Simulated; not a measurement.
in.yaml

```yaml
crystal:
  periodic: [false, false, false]
  atoms:
    - {symbol: Si, position_ang: [0.000000, -0.080365, 1.750230]}
    - {symbol: Al, position_ang: [0.000000, 0.029835, -1.877096]}
    - {symbol: H, position_ang: [0.000000, 1.440658, 1.479119]}
basis:
  gaussian: {orbitals: STO-3G}
correlation: {active_space: {window: {electrons: 4, orbitals: 3}}}
scf: {lower_state_search: light}
```

```sh
$ dft run in.yaml --threads 1 --pin off --events-out ev --progress --plain --max-ram 2393MiB
```

Roughly how long does this take on 1 thread of Arm Neoverse V2, shared host, and how much host memory?

0.15 s wall and 0.15 GiB.

```
195 factors; integrals over basis functions are off by at most 2.7e-5 eV
mean field evaluation 1: about -14280.8230 eV, gradient 1.0e1 eV
mean field evaluation 2: about -14280.8309 eV, gradient 1.0e1 eV
mean field evaluation 4: about -14282.4810 eV, gradient 1.0e0 eV
mean field evaluation 8: about -14282.4885 eV, gradient 9.4e-3 eV
mean field evaluation 16: about -14282.2018 eV, gradient 3.6e0 eV
mean field -14282.48852362 eV, -524.8717722245 hartree, gradient 4.7e-6 eV, S^2 0.000000; 2 other end points of the search recorded, 0 dependent functions left out
reference -14282.48852362 eV, -524.8717722245 hartree; 14, 14 occupied and 5, 5 virtual orbitals, 195 factors
state -14284.21681588 eV, -524.9352857937 hartree
Total energy: -14284.21681588 eV, -524.9352857937 hartree
```
